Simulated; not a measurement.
**How far each method lies from full CI for HBN, doublet**

Geometry: a point of a bend scan, not a stationary point.

```xyz
3

B    -0.2399    0.0000    0.6279
N     0.1755    0.0000   -0.6099
H     0.1336    0.0000    1.7408
```

Basis 6-31G. Only valence electrons are correlated (noble-gas cores frozen), which leaves 9 electrons in 18 orbitals. Prefix R: restricted or restricted open-shell reference; prefix U: unrestricted. Active spaces: pair = (3e, 3o) about the gap; valence = (9e, 9o) chosen from the atoms' valence shells.

Full CI is exact within this basis and frozen core; it isn't the basis-set limit. The frozen core follows each run's orbitals, which can shift R against U totals by a few meV.

HF rows are the lowest solutions found. Coupled cluster chose its determinant by trial CCSD, here up to 0.08 eV above the lowest Hartree–Fock solution of its kind, and MP2 stands on that determinant too. For open shells CISD is restricted-active-space CI with the open shells as a complete middle space.

```
UHF ⟨S²⟩                            : 1.062
⟨S²⟩ of the determinant under UCCSD : 0.806
T1 diagnostic (RCCSD)               : 0.0743
largest doubles amplitude (RCCSD)   : 0.116
T1 diagnostic (UCCSD)               : 0.0707
```

| level | E − E(full CI) (meV) | share of correlation (%) | wall time |
| --- | --- | --- | --- |
| RHF | 4616 | 0.00 | – |
| UHF† | 4469 | – | 0.24 s |
| RMP2 | 693 | 84.99 | – |
| UMP2 | 761 | 83.52 | – |
| CISD | 479 | 89.63 | 0.42 s |
| RCCSD | 200 | 95.66 | – |
| UCCSD | 193 | 95.82 | – |
| RCCSD(T) | 48 | 98.97 | 1.2 s |
| UCCSD(T) | 47 | 98.98 | 1.7 s |
| BCCD(T) | 47 | 98.98 | 0.93 s |
| RCCSDT | 10 | 99.78 | – |
| UCCSDT | 10 | 99.79 | – |
| RCCSDT(Q) | 1 | 99.98 | 3.4 s |
| UCCSDT(Q) | -9 | 100.19 | 3.8 s |
| RCCSDTQ | 0 | 99.99 | 38 s |
| CASSCF (pair space)† | 3651 | – | – |
| NEVPT2 (pair space)† | 767 | – | 0.33 s |
| MRCISD (pair space)† | 417 | – | – |
| MRCISD+Q (pair space)† | 207 | – | 0.51 s |
| CASSCF (valence space) | 1388 | 69.93 | – |
| NEVPT2 (valence space) | 366 | 92.06 | 2.5 s |
| NEVPT4(SD) (valence space) | 61 | 98.68 | 3.6 s |
| MRCISD (valence space) | 55 | 98.81 | – |
| MRCISD+Q (valence space) | 24 | 99.48 | 3.9 s |

A dagger marks rows that describe another state than the reference (another or a broken symmetry, a higher spin or other natural occupations), so the difference isn't the method's error.

The correlation energy at full CI, counted from RHF, is -4.616 eV. That run took 2.2 min on 1 thread of Intel Xeon Platinum 8488C, shared host over 13,106,016 determinants.

Times hold each run's SCF and search for its determinant on a shared host, so for small cases they say little of a method's own cost; they ran on 1 thread of Intel Xeon Platinum 8488C.

More than 5 meV below full CI, which no variational method can be: UCCSDT(Q).

The full-CI state has the irrep A' of Cs, in the program's axes.

Natural occupations of full CI about the gap: 1.980 1.965 1.942 1.914 0.985 0.080 0.062 0.022 0.015 0.012; effectively unpaired electrons, Σ n²(2−n)², 1.09.
